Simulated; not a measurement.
Input (CCSD(T)/cc-pwCVTZ):
A basis named .json is the Basis Set Exchange file of that set.

Input:
```yaml
crystal:
  periodic: [false, false, false]
  atoms:
    - {symbol: C, position_ang: [-1.15560758, -0.01939183, -0.01978464]}
    - {symbol: C, position_ang: [0.24087785, -0.01165574, -0.00989118]}
    - {symbol: N, position_ang: [1.44282811, 0.00934582, 0.01142976]}
    - {symbol: H, position_ang: [-1.58379932, -0.76761383, -0.68871887]}
    - {symbol: H, position_ang: [-1.51517606, -0.12623595, 1.03235025]}
    - {symbol: H, position_ang: [-1.51244297, 1.01471445, -0.24558477]}
basis:
  gaussian:
    orbitals: cc-pwCVTZ.json
total_charge: 1
magnetization: {spin_polarized: true, initial_magnetization: 1}
correlation: {method: ccsd_t, electrons: outside_noble_gas}
```

End of the output:

```
mean field: 0.48 GiB planned
mean field evaluation 1: about -3577.3023 eV, gradient 2.1e1 eV
mean field evaluation 2: about -3577.3069 eV, gradient 2.1e1 eV
mean field evaluation 4: about -3580.1636 eV, gradient 3.6e0 eV
mean field evaluation 8: about -3580.3426 eV, gradient 3.6e-1 eV
mean field evaluation 16: about -3580.3519 eV, gradient 4.5e-5 eV
mean field evaluation 32: about -3580.3513 eV, gradient 6.3e-2 eV
mean field evaluation 64: about -3580.2331 eV, gradient 5.5e-5 eV
mean field evaluation 96: about -3580.2513 eV, gradient 8.5e-1 eV
mean field evaluation 128: about -3580.2331 eV, gradient 1.1e-6 eV
mean field evaluation 160: about -3580.1252 eV, gradient 2.0e0 eV
mean field evaluation 192: about -3580.2331 eV, gradient 1.8e-2 eV
mean field evaluation 224: about -3575.2753 eV, gradient 1.5e0 eV
mean field evaluation 256: about -3579.1959 eV, gradient 1.3e-3 eV
mean field evaluation 288: about -3580.3514 eV, gradient 5.5e-2 eV
mean field evaluation 320: about -3579.1959 eV, gradient 1.4e-3 eV
mean field -3580.35187518 eV, -131.5755045633 hartree, gradient 2.7e-6 eV, S^2 0.778149; 14 other end points of the search recorded, 0 dependent functions left out
determinant -3580.35187518 eV, -131.5755045633 hartree, with singles and doubles -3593.84261853 eV, -132.0712802371 hartree
determinant -3580.23308338 eV, -131.5711390452 hartree, with singles and doubles -3593.68788125 eV, -132.0655937469 hartree
determinant -3579.19587983 eV, -131.5330225177 hartree, with singles and doubles -3592.64973323 eV, -132.0274425107 hartree
determinant -3580.35187518 eV, -131.5755045633 hartree, with singles and doubles -3593.66470259 eV, -132.0647419469 hartree
determinant -3580.23308338 eV, -131.5711390452 hartree, with singles and doubles -3593.50560841 eV, -132.0588953436 hartree
3 core orbitals not correlated
reference -3580.35187518 eV, -131.5755045633 hartree; 8, 7 occupied and 160, 161 virtual orbitals, 993 factors
second order -12.48392685 eV of doubles, -0.00000000 eV of singles
coupled cluster: 1.23 GiB planned
cycle   1  -13.31282569 eV  change    1.7e-6 eV  update   2.1e-6
coupled cluster: 1.24 GiB planned
perturbative correction -0.62158274 eV, -0.0228427445 hartree
Total energy: -3594.28628362 eV, -132.0875846282 hartree
```
